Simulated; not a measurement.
Elastic constant C12 of fluorite CdF₂ at several levels of theory

No measured value is used here.

```
level (code)     value (GPa)  cell (Å³/atom)
---------------  -----------  --------------
LDA            87.9           12.39
PBE            58.3           13.72
PBEsol         71.3           13.00
r²SCAN   (withheld)           13.03
```

Q: Some entries are withheld; supply them.

A: 
- r²SCAN, value (GPa): 74.1

Each level is taken at its own relaxed cell. Cutoffs differ between the levels. The program's density-functional and Hartree–Fock values are scalar-relativistic unless marked +SOC, with PAW data made under PBE.
